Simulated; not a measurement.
C4H5F can be A, `C=C=C(C)F`, or B, `C=C=CCF`.

Program: an electronic-structure code. Geometries: PBE0-D4/def2-TZVP. ΔE: electronic, gas phase. CCSD(T)/CBS is the MP2 limit (def2-TZVPP, def2-QZVPP) plus CCSD(T) − MP2 in def2-TZVPP, frozen cores. DFT in def2-TZVPP. B3LYP here is the variant with VWN-RPA as its local correlation; programs differ in this. Each species was taken in one conformer, which may not be the lowest.

**Question.** Which isomer does CCSD(T)/CBS put lower? Give the gap. (Best estimate.)

**Answer.** The calculation gave: A, by 0.5 kcal/mol.

**Question.** Give E(B) − E(A) in kcal/mol with HF/def2-TZVPP, ωB97M-V, PBE-D4, B3LYP, B3LYP-D4, BLYP-D4, LDA (SPW92). (Estimate.)

**Answer.** The program gave: HF/def2-TZVPP -1.4, ωB97M-V 0.9, PBE-D4 2.0, B3LYP 0.8, B3LYP-D4 0.9, BLYP-D4 1.3, LDA (SPW92) 3.1. The order is the other way round with HF/def2-TZVPP.

**Question.** Does the order hold for the free energy at 298.15 K (harmonic terms from PBE0-D4)? (An estimate is asked.)

**Answer.** The calculation gave: Yes: G(B) − G(A) = +0.7 kcal/mol, for one conformer each.

Largest T1 diagnostic: 0.012.

From BLYP to BHLYP (50 % exact exchange), in def2-TZVPP and without D4, E(B) − E(A) moves by −1.1 kcal/mol. In def2-TZVPP, CCSD(T) changes the Hartree–Fock value by +2.1 kcal/mol (the triples alone add +0.4 kcal/mol) and MP2 changes it by +1.9 kcal/mol.

Wall-clock times of runs on species here (10 atoms): BLYP-D4/def2-TZVPP single point (2 runs), 1.5 to 2.6 s each; B3LYP-D4/def2-TZVPP single point (2 runs), 3.2 to 5.5 s each; MP2/def2-QZVPP single point (2 runs), 19 to 35 s each; PBE0-D4/def2-TZVP vibrational analysis (2 runs), 1.7 to 2.9 min each. They ran on 2 to 4 threads of Arm Neoverse V1 (where recorded). Some hosts were shared with other jobs. The program was a development build.
